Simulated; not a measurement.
Species: C6H12, charge 0, multiplicity 1. SMILES: C=C(C)CCC
Structure (B3LYP-D3(BJ)/def2-TZVP minimum search):
```xyz
18

C      2.6686    -0.0738    -0.6135
C      1.1755     0.2182    -0.7266
C      0.3894    -0.2751     0.4955
C     -1.0844     0.0318     0.4429
C     -1.6512     0.8776     1.2995
C     -1.8789    -0.6650    -0.6257
H      3.0978     0.4090     0.2676
H      3.2124     0.2862    -1.4888
H      2.8534    -1.1471    -0.5243
H      0.7824    -0.2492    -1.6330
H      1.0139     1.2943    -0.8384
H      0.5281    -1.3598     0.5829
H      0.8190     0.1697     1.3966
H     -2.7102     1.1023     1.2605
H     -1.0737     1.3727     2.0708
H     -2.9397    -0.4271    -0.5542
H     -1.7622    -1.7503    -0.5484
H     -1.5351    -0.3834    -1.6243
```
Charge 0, spin multiplicity 1.


Quantity: enthalpy of formation at 298 K (from the atomisation energy, B3LYP-D3(BJ)/def2-TZVP harmonic zero-point and thermal terms from the program, and the atoms' enthalpies of formation in the G2/97 table; no spin-orbit terms, and no core term in the frozen-core levels), in eV. Cores are frozen in the correlated levels unless marked. UHF or UKS for open shells. Spin-orbit coupling is left out. No relativistic terms. The coupled-cluster limit lacks core correlation, which all-electron functionals hold. CBS(X,Y): correlation extrapolated as X^-3; Hartree-Fock from the larger set. [CCSD(T)-MP2]/basis is that difference in the basis named.

| level | program | enthalpy of formation at 298 K (eV) |
|---|---|---|
| HF/STO-3G | unnamed code | 4.11 |
| B3LYP/def2-TZVPD | unnamed code | 0.03 |
| HSE06/def2-TZVPD | unnamed code | -0.78 |
| wB97X-V/def2-TZVPD | unnamed code | -0.44 |
| B2PLYP-D4/def2-TZVPD | unnamed code + dftd4 | 0.19 |
| SCS-MP2/6-31G* | unnamed code | 5.50 |
| SCS-MP2/cc-pVTZ | unnamed code | 0.62 |
| RI-MP2/CBS(aug-cc-pVTZ,aug-cc-pVQZ)+[CCSD(T)-MP2]/aug-cc-pVDZ | unnamed code | -0.36 |
| RI-MP2/CBS(cc-pVTZ,cc-pVQZ)+[CCSD(T)-MP2]/cc-pVDZ | unnamed code | -0.53 |
| CCSD(T)/CBS(cc-pVTZ,cc-pVQZ) | unnamed code | -0.39 |
